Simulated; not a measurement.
## Smallest direct gap on the k points sampled of CaH₂ (Pnma, No. 62) at several levels of theory

No measured gap is used here.

### Question
Put these levels in order of the smallest direct gap on the k points sampled that they give for CaH₂ (Pnma, No. 62), smallest first: HSE06, LDA, PBEsol.

### Answer
LDA (3.46 eV), PBEsol (3.57 eV), HSE06 (4.95 eV)

Computed values are for a static lattice.  Values are at the measured cell. Cutoffs and k meshes differ between the levels. The program's density-functional and Hartree–Fock values are scalar-relativistic unless marked +SOC, with PAW data made under PBE.
